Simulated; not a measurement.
`FC1C=N1` and `NC1=NC1F` differ in one atom or group.

PBE0-D4/def2-TZVP geometries, multiplicity 1. Each molecule was computed in one conformer, which needn't be the lowest.

```json
{"property": "HOMO–LUMO gap (PBE/def2-TZVPP) / eV", "`FC1C=N1`": "4.43"}
{"property": "HOMO–LUMO gap (ωB97M-V/def2-TZVPP) / eV", "`FC1C=N1`": "11.79"}
{"property": "ideal-gas entropy at 298 K and 1 bar (rigid rotor, harmonic PBE0-D4/def2-TZVP) / J/(mol·K)", "`FC1C=N1`": "264"}
{"property": "LUMO energy (B3LYP/def2-TZVPP) / eV", "`FC1C=N1`": "-1.40"}
{"property": "HOMO–LUMO gap (PBE0/def2-TZVPP) / eV", "`FC1C=N1`": "7.11"}
{"property": "HOMO energy (B3LYP/def2-TZVPP) / eV", "`FC1C=N1`": "-7.99"}
```

Task: Give the same properties after the change, and the shifts. (Estimate.)

Result: the program gave:
```
                                                                                  property  `NC1=NC1F`  shift
                                                       HOMO–LUMO gap (PBE/def2-TZVPP) / eV        5.73   1.30
                                                   HOMO–LUMO gap (ωB97M-V/def2-TZVPP) / eV       12.00   0.21
ideal-gas entropy at 298 K and 1 bar (rigid rotor, harmonic PBE0-D4/def2-TZVP) / J/(mol·K)         295     31
                                                       LUMO energy (B3LYP/def2-TZVPP) / eV        0.15   1.55
                                                      HOMO–LUMO gap (PBE0/def2-TZVPP) / eV        8.28   1.17
                                                       HOMO energy (B3LYP/def2-TZVPP) / eV       -7.53   0.46
```

With PBE0 the HOMO rises by 0.46 eV and the LUMO rises by 1.63 eV, so the gap widens by about 1.17 eV. PBE moves the HOMO by 0.47 eV and ωB97M-V by 0.50 eV. The zero-point energy changes by 46.6 kJ/mol with +6 modes.

B3LYP here is the variant with VWN-RPA as its local correlation; programs differ in this.

Positive LUMOs are unbound, so they and the gaps depend on the basis.

Wall-clock times of runs on species here (6 to 8 atoms): PBE0-D4/def2-TZVPP single point (2 runs), 1.4 to 2.9 s each; B97M-V/def2-TZVPP single point (2 runs), 4.7 to 8.5 s each; wB97M-V/def2-TZVPP single point (2 runs), 6 to 11 s each; PBE0-D4/def2-TZVP relaxation (2 runs), 13 to 26 s each; PBE0-D4/def2-TZVP vibrational analysis (2 runs), 44 s to 1.8 min each. They ran on 2 threads of Arm Neoverse V1. The hosts were shared, and the program was a development build.
